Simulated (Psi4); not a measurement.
# C2H5O− (ethanolate) at TPSS/def2-SVPD

What is the vertical ionisation energy of C2H5O− (ethanolate) at TPSS/def2-SVPD? 

Program for the calculation: Psi4 1.11.

**1. Starting point**

The species is C2H5O− (8 atoms), meant as a singlet with charge -1. As SMILES, `CC[O-]`. The coordinates come from a PBE0-D4/def2-TZVPD relaxation.

Bond lengths: C1–C2 1.548 Å, C2–O3 1.325 Å, C1–H4 1.103 Å, C1–H5 1.097 Å, C1–H6 1.097 Å, C2–H7 1.138 Å, C2–H8 1.138 Å. Some angles: C1–C2–O3 114.4°, C1–C2–H7 104.5°, C1–C2–H8 104.5°, O3–C2–H7 114.8°, O3–C2–H8 114.8°, C2–C1–H4 112.2°, C2–C1–H5 109.5°, C2–C1–H6 109.5°, H7–C2–H8 102.5°, H4–C1–H5 108.9°.

**2. Energy and forces at TPSS/def2-SVPD**

c2h5o.xyz

```xyz
8
C2H5O
C     -0.440680     0.576090    -0.258010
C      0.455590    -0.573780     0.261950
O      1.696460    -0.210870     0.553250
H     -1.463760     0.234370    -0.488810
H      0.003400     1.006710    -1.163790
H     -0.492690     1.370710     0.496300
H      0.369470    -1.383990    -0.532330
H     -0.127780    -1.019260     1.131420
```

run_ase.py

```python
import numpy as np
from ase.calculators.psi4 import Psi4
from ase.io import read

mol = read('c2h5o.xyz')
calc = Psi4(atoms=mol, method='tpss', basis='def2-SVPD', memory='1600MB', num_threads=1, charge=-1, multiplicity=1, label='c2h5o')
calc.psi4.set_options({'puream': True, 'e_convergence': 1e-09, 'd_convergence': 1e-08, 'scf_type': 'pk', 'dft_radial_points': 99, 'dft_spherical_points': 590})
mol.calc = calc

forces = mol.get_forces()
print(f'energy: {mol.get_potential_energy():.6f} eV')
print('forces / eV A^-1')
print(np.round(forces, 5))
```

On the command line:

```console
python run_ase.py
```

c2h5o.dat:

```text
[...]
  Running in c1 symmetry.
[...]
  Nuclear repulsion =   74.411617335371673
[...]
  Multiplicity = 1
[...]
  Nalpha       = 13
  Nbeta        = 13
[...]
    Number of basis functions: 103
[...]
   @RKS iter   1:  -153.75761952177334    1.76640e-02   1.02261e-02 DIIS/ADIIS
[...]
   @RKS iter  12:  -154.34809040673969   -2.24532e-12   2.56172e-09 DIIS
[...]
    Orbital Energies [Eh]
    ---------------------
    Doubly Occupied:
       1A    -18.578562     2A     -9.821268     3A     -9.801080
       4A     -0.625963     5A     -0.459184     6A     -0.313744
       7A     -0.202409     8A     -0.184312     9A     -0.131737
      10A     -0.115465    11A     -0.083343    12A      0.060697
      13A      0.063752
[...]
  @RKS Final Energy:  -154.34809040673969
   => Energetics <=
    Nuclear Repulsion Energy =             74.4116173353716732
    One-Electron Energy =                -362.3981603085161396
    Two-Electron Energy =                 155.1297526843702883
    DFT Exchange-Correlation Energy =     -21.4913001179655048
    Empirical Dispersion Energy =           0.0000000000000000
    VV10 Nonlocal Energy =                  0.0000000000000000
    Total Energy =                       -154.3480904067396864
[...]
 Multipole Moments:
 ------------------------------------------------------------------------------------
     Multipole            Electronic (a.u.)      Nuclear  (a.u.)        Total (a.u.)
 ------------------------------------------------------------------------------------
 L = 1.  Multiply by 2.5417464519 to convert [e a0] to [Debye]
 Dipole X            :          3.0644335           -4.2623356           -1.1979021
 Dipole Y            :         -0.3043304            0.5211216            0.2167912
 Dipole Z            :          0.9825743           -1.3881322           -0.4055579
 Magnitude           :                                                    1.2831388
[...]
  -Total Gradient:
     Atom            X                  Y                   Z
    ------   -----------------  -----------------  -----------------
       1        0.000340699751    -0.000758383804     0.000259650914
       2        0.004477610766     0.002221913933     0.000849820958
       3       -0.013946819556    -0.003693862480    -0.003358576586
       4        0.006665056244     0.001980945927     0.001557952397
       5       -0.002376669339    -0.002622305755     0.005520516253
       6        0.000594846388    -0.004796194413    -0.004418898223
       7        0.000715271924     0.004874661081     0.004514415225
       8        0.003535739986     0.002802898212    -0.004925286869
[...]
```

On the terminal:

```text
energy: -4200.025470 eV
forces / eV A^-1
[[-0.01752  0.039   -0.01335]
 [-0.23025 -0.11426 -0.0437 ]
 [ 0.71717  0.18995  0.1727 ]
 [-0.34273 -0.10186 -0.08011]
 [ 0.12221  0.13484 -0.28388]
 [-0.03059  0.24663  0.22723]
 [-0.03678 -0.25067 -0.23214]
 [-0.18182 -0.14413  0.25327]]
```

It took 43 s on 1 thread of Intel Xeon 6975P-C (Granite Rapids), shared host; peak memory 0.73 GiB.

**3. Doublet neutral C2H5O**

c2h5o.py

```python
import psi4

psi4.set_memory(1600000000)
psi4.set_num_threads(1)
psi4.set_output_file('c2h5o.out', False)

mol = psi4.geometry("""
0 2
C     -0.83276451     1.08865232    -0.48756824
C      0.86094033    -1.08428706     0.49501376
O      3.20584478    -0.39848655     1.04549098
H     -2.76610551     0.44289511    -0.92371703
H      0.00642507     1.90240619    -2.19924437
H     -0.93104916     2.59026650     0.93787108
H      0.69819711    -2.61536206    -1.00595791
H     -0.24146920    -1.92612225     2.13807393
units au
symmetry c1
no_reorient
no_com
""")

psi4.set_options({
    'reference': 'uks',
    'puream': True,
    'e_convergence': 1e-09,
    'd_convergence': 1e-08,
    'scf_type': 'pk',
    'dft_radial_points': 99,
    'dft_spherical_points': 590,
    'maxiter': 100,
})

e_tot, wfn = psi4.gradient("tpss/def2-SVPD", return_wfn=True)
psi4.oeprop(wfn, "MULLIKEN_CHARGES", "WIBERG_LOWDIN_INDICES", "LOWDIN_CHARGES")
print('gradient / Eh bohr^-1')
print(e_tot.np.round(6))
print(f'energy = {wfn.energy():.10f} Eh')
for k, v in sorted(psi4.core.scalar_variables().items()):
    print(f'{k:45s} {v:18.10f}')
```

On the command line:

```console
python c2h5o.py
```

c2h5o.out:

```text
[...]
  Running in c1 symmetry.
[...]
  Nuclear repulsion =   74.411617366129448
[...]
  Multiplicity = 2
[...]
  Nalpha       = 13
  Nbeta        = 12
[...]
    Number of basis functions: 103
[...]
   @UKS iter   1:  -153.98915419764111   -2.13871e-01   7.24240e-03 DIIS/ADIIS
[...]
   @UKS iter  14:  -154.28602699426963   -2.70006e-12   6.02402e-09 DIIS
[...]
   @S^2 Observed:                7.541370108E-01
[...]
    Orbital Energies [Eh]
    ---------------------
    Alpha Occupied:
       1A    -18.943613     2A    -10.073304     3A    -10.001754
       4A     -0.963577     5A     -0.685023     6A     -0.562066
       7A     -0.458611     8A     -0.423409     9A     -0.383767
      10A     -0.353483    11A     -0.350010    12A     -0.285894
      13A     -0.239322
    Alpha Virtual:
      14A      0.007338    15A      0.040939    16A      0.054551
      17A      0.069725    18A      0.091432    19A      0.102518
      20A      0.106311    21A      0.127481    22A      0.133113
      23A      0.148327    24A      0.156395    25A      0.167026
[...]
  @UKS Final Energy:  -154.28602699426963
   => Energetics <=
    Nuclear Repulsion Energy =             74.4116173661294482
    One-Electron Energy =                -355.8293320791091787
    Two-Electron Energy =                 148.3626780400290954
    DFT Exchange-Correlation Energy =     -21.2309903213190090
    Empirical Dispersion Energy =           0.0000000000000000
    VV10 Nonlocal Energy =                  0.0000000000000000
    Total Energy =                       -154.2860269942696334
[...]
 Multipole Moments:
 ------------------------------------------------------------------------------------
     Multipole            Electronic (a.u.)      Nuclear  (a.u.)        Total (a.u.)
 ------------------------------------------------------------------------------------
 L = 1.  Multiply by 2.5417464519 to convert [e a0] to [Debye]
 Dipole X            :        -23.3636598           22.5818115           -0.7818484
 Dipole Y            :          2.5211113           -2.7676174           -0.2465060
 Dipole Z            :         -7.5352791            7.3556267           -0.1796525
 Magnitude           :                                                    0.8392420
[...]
  -Total Gradient:
     Atom            X                  Y                   Z
    ------   -----------------  -----------------  -----------------
       1       -0.002664069811    -0.001915976213    -0.000383533392
       2        0.049034834032    -0.009250908497     0.016677952546
       3       -0.018811937302     0.008163235703    -0.007410594926
       4       -0.000199258244     0.001202016307    -0.000322669398
       5       -0.000201192819    -0.001426658626     0.003664493283
       6        0.001590854823    -0.002734974026    -0.002328989008
       7       -0.012505502627     0.001617981255    -0.011191675779
       8       -0.016237538746     0.004354139617     0.001294924912
[...]
  Mulliken Charges: (a.u.)
   Center  Symbol    Alpha    Beta     Spin     Total
       1     C     2.94159  2.94324 -0.00165  0.11517
       2     C     2.91779  3.03881 -0.12102  0.04340
       3     O     4.59656  3.76168  0.83488 -0.35824
       4     H     0.47109  0.47376 -0.00267  0.05515
       5     H     0.50133  0.49761  0.00372  0.00106
       6     H     0.50131  0.49759  0.00372  0.00109
       7     H     0.53517  0.39364  0.14153  0.07119
       8     H     0.53516  0.39366  0.14150  0.07119
   Total alpha = 13.00000, Total beta = 12.00000, Total charge = -0.00000
[...]
```

The script printed:

```text
gradient / Eh bohr^-1
[[-0.002664 -0.001916 -0.000384]
 [ 0.049035 -0.009251  0.016678]
 [-0.018812  0.008163 -0.007411]
 [-0.000199  0.001202 -0.000323]
 [-0.000201 -0.001427  0.003664]
 [ 0.001591 -0.002735 -0.002329]
 [-0.012506  0.001618 -0.011192]
 [-0.016238  0.004354  0.001295]]
energy = -154.2860269943 Eh
CURRENT ENERGY                                   -154.2860269943
CURRENT REFERENCE ENERGY                         -154.2860269943
DD SOLVATION ENERGY                                 0.0000000000
DFT FUNCTIONAL TOTAL ENERGY                      -154.2860269943
DFT TOTAL ENERGY                                 -154.2860269943
DFT VV10 ENERGY                                     0.0000000000
DFT XC ENERGY                                     -21.2309903213
GRID ELECTRONS ALPHA                               13.0000002423
GRID ELECTRONS BETA                                12.0000002639
GRID ELECTRONS TOTAL                               25.0000005062
NUCLEAR REPULSION ENERGY                           74.4116173661
ONE-ELECTRON ENERGY                              -355.8293320791
PCM POLARIZATION ENERGY                             0.0000000000
PE ENERGY                                           0.0000000000
SCF ITERATION ENERGY                             -154.2860269943
SCF ITERATIONS                                     14.0000000000
SCF TOTAL ENERGY                                 -154.2860269943
TWO-ELECTRON ENERGY                               148.3626780400
XC GRID RADIAL POINTS                              99.0000000000
XC GRID SPHERICAL POINTS                          590.0000000000
XC GRID TOTAL POINTS                           445808.0000000000
```

Run time: 74 s. Hardware: 1 thread of Intel Xeon 6975P-C (Granite Rapids), shared host; peak memory 0.72 GiB.

**4. Outcome**

Level: TPSS/def2-SVPD.

| quantity | value |
| --- | --- |
| singlet C2H5O−: total energy | -154.34809 Eh |
| singlet C2H5O−: HOMO energy | 1.73 eV |
| singlet C2H5O−: LUMO energy | 4.67 eV |
| singlet C2H5O−: HOMO–LUMO gap (to an unbound level, set by the basis) | 2.93 eV |
| singlet C2H5O−: largest force on an atom | 0.762 eV/Å |
| doublet neutral C2H5O: total energy | -154.28603 Eh |
| doublet neutral C2H5O: dipole moment | 2.13 D |
| doublet neutral C2H5O: HOMO energy (highest over α and β) | -6.11 eV |
| doublet neutral C2H5O: LUMO energy (lowest over α and β) | -5.25 eV |
| doublet neutral C2H5O: ⟨S²⟩ | 0.754 |
| doublet neutral C2H5O: largest force on an atom | 2.705 eV/Å |
| vertical detachment energy (to the doublet neutral) | 1.689 eV |

Removing an electron at fixed nuclei costs 1.69 eV (163 kJ/mol). The largest force (singlet C2H5O−) is 0.76 eV/Å: the shape isn't a stationary point for this species at this level. The negative HOMO energy of the first species, -1.73 eV, lies 3.42 eV below that difference. The HOMO (singlet C2H5O−) lies at positive energy, 1.73 eV, as semi-local functionals often give for anions; only total energies tell whether the electron is bound. Mulliken charges (doublet neutral C2H5O) run from -0.36 on O3 to +0.12 on C1; in a basis this large or diffuse they mean little.
